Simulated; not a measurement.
C$_{2}$H$_{7}$O, doublet, geometry from GFN2-xTB of the parent state (a state made from the parent by changing its charge; the spin is typed, not shown lowest); R2SCAN/6-31G run with an electronic-structure code.

Input for the program:
Input:
```yaml
crystal:
  periodic: [false, false, false]
  atoms:
    - {symbol: C, position_ang: [1.22900215, -0.37604417, -0.00661468]}
    - {symbol: C, position_ang: [0.08246987, 0.60103209, -0.00155391]}
    - {symbol: O, position_ang: [-1.18718715, -0.17976873, -0.07214047]}
    - {symbol: H, position_ang: [-1.97465717, 0.38511414, 0.07508639]}
    - {symbol: H, position_ang: [0.07674269, 1.22024625, 0.89741563]}
    - {symbol: H, position_ang: [0.08228151, 1.22946963, -0.89318817]}
    - {symbol: H, position_ang: [2.16469576, 0.17583635, -0.02936964]}
    - {symbol: H, position_ang: [1.23247722, -0.99483360, 0.88818561]}
    - {symbol: H, position_ang: [1.19569027, -1.01022081, -0.88852026]}
    - {symbol: H, position_ang: [-1.14856530, -0.91738972, 0.57652583]}
basis:
  gaussian:
    orbitals: 6-31G
hamiltonian:
  xc: r2scan
magnetization: {spin_polarized: true, initial_magnetization: 1}
```

Problem. Predict the main parts of the log of this run.

Solution. 
```
Functional definition: r2SCAN
553 factors; integrals over basis functions are off by at most 2.0e-4 eV
mean field evaluation 1: about -4218.8792 eV, gradient 3.9e1 eV
mean field evaluation 2: about -4211.9024 eV, gradient 5.7e1 eV
mean field evaluation 4: about -4226.7174 eV, gradient 4.1e0 eV
mean field evaluation 8: about -4226.7673 eV, gradient 9.0e-2 eV
mean field evaluation 16: about -4226.7674 eV, gradient 5.6e-5 eV
mean field -4226.76740537 eV, -155.3308371414 hartree, gradient 5.6e-5 eV, S^2 0.752995; 0 other end points of the search recorded, 0 dependent functions left out
reference -4226.76741279 eV, -155.3308374142 hartree; 14, 13 occupied and 27, 28 virtual orbitals, 553 factors
Total energy: -4226.76741279 eV, -155.3308374142 hartree
```
